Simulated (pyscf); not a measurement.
Concerted two-bond exchange: methyl (CH₃•) + Cl–GeH₃ → H₃C–GeH₂• + hydrogen chloride (HCl)

Gas phase, doublet surface, charge 0. Bonds broken: Ge2–H7, Ge2–Cl9. Bonds formed: C1–Ge2, H7–Cl9. Structures and frequencies: ωB97X-D3(BJ)/def2-SVP in PySCF.

Transition state (Å):

```xyz
9

C     -1.0546    -1.1189     0.0438
Ge    -0.7057     0.8487    -0.5376
H     -0.5568    -1.8059    -0.6519
H     -2.1507    -1.1974    -0.0276
H     -0.7076    -1.2689     1.0737
H     -1.5208     1.5860     0.5232
H      0.7979     0.3684    -0.2574
H     -1.3053     0.8207    -1.9421
Cl     0.7966     2.6192    -0.9564
```

One imaginary mode, 574i cm⁻¹; descent along it reached the two sides named.

| bond | change | reactant side (Å) | saddle | product side |
|---|---|---|---|---|
| Ge2–H7 | breaks | 1.530 | 1.603 | 2.6 |
| Ge2–Cl9 | breaks | 2.170 | 2.359 | 3.7 |
| C1–Ge2 | forms | 3.2 | 2.081 | 1.956 |
| H7–Cl9 | forms | 3.0 | 2.357 | 1.289 |

Electronic energies relative to the separated reactants (kcal/mol):

| level | barrier | reaction energy | reverse barrier |
|---|---|---|---|
| ωB97X-D3(BJ)/def2-TZVP | 18.0 | +1.9 | 16.1 |
| PBE/def2-TZVP | 9.3 | -2.4 | 11.7 |
| r²SCAN/def2-TZVP | 14.4 | +2.1 | 12.2 |
| B3LYP-D3(BJ)/def2-TZVP | 15.2 | +0.8 | 14.4 |
| PBE0-D3(BJ)/def2-TZVP | 14.0 | -0.6 | 14.6 |
| M06-2X/def2-TZVP | 17.4 | -2.0 | 19.4 |
| ωB97M-D3(BJ)/def2-TZVP | 19.2 | -1.2 | 20.4 |
| HF/def2-TZVP | 43.4 | +10.4 | 32.9 |

With ωB97M-D3(BJ)/def2-TZVP energies and thermal terms (ideal gas, 1 atm, RRHO with modes under 100 cm⁻¹ raised to 100, one conformer, R ln 2 for chiral ones without a mode under 150 cm⁻¹), in kcal/mol:

```
T (K)   ΔH‡   ΔG‡    ΔH    ΔG
-----  ----  ----  ----  ----
298    20.3  29.5  +0.6  -0.1
600    20.3  38.8  +0.5  -0.7
900    20.8  48.0  +0.6  -1.4
1200   21.3  57.0  +0.7  -2.1
```

This saddle turned up in a search for another step; its sides and bond changes are read from the two ends of the descent. One saddle was located; it need not be the lowest between these sides. Elements up to Kr have no core potential and no relativistic terms here.
